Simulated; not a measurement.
Input (CCSD(T)/def2-QZVPPD):
A basis named .json is the Basis Set Exchange file of that set.

Input:
```yaml
crystal:
  periodic: [false, false, false]
  atoms:
    - {symbol: Mg, position_ang: [0.00000000, 0.00000000, 0.00000000]}
basis:
  gaussian:
    orbitals: def2-QZVPPD.json
total_charge: 1
magnetization: {spin_polarized: true, initial_magnetization: 1}
correlation: {method: ccsd_t, electrons: outside_noble_gas}
scf: {lower_state_search: full}
```

End of the output:

```
integrals: 0.04 GiB planned
416 factors; integrals over basis functions are off by at most 9.9e-5 eV
mean field: 0.09 GiB planned
mean field evaluation 1: about -5425.1442 eV, gradient 1.3e0 eV
mean field evaluation 2: about -5425.1442 eV, gradient 1.3e0 eV
mean field evaluation 4: about -5425.1812 eV, gradient 1.1e-1 eV
mean field evaluation 8: about -5425.1814 eV, gradient 1.2e-6 eV
mean field -5425.18137592 eV, -199.3717382449 hartree, gradient 4.3e-6 eV, S^2 0.750062; 0 other end points of the search recorded, 0 dependent functions left out
5 core orbitals not correlated
reference -5425.18137592 eV, -199.3717382449 hartree; 1, 0 occupied and 57, 58 virtual orbitals, 416 factors
second order 0.00000000 eV of doubles, -0.00000000 eV of singles
coupled cluster: 0.13 GiB planned
cycle   1  -0.00000000 eV  change  -5.8e-15 eV  update   1.1e-8
perturbative correction 0.00000000 eV, 0.0000000000 hartree
Total energy: -5425.18137592 eV, -199.3717382449 hartree
```
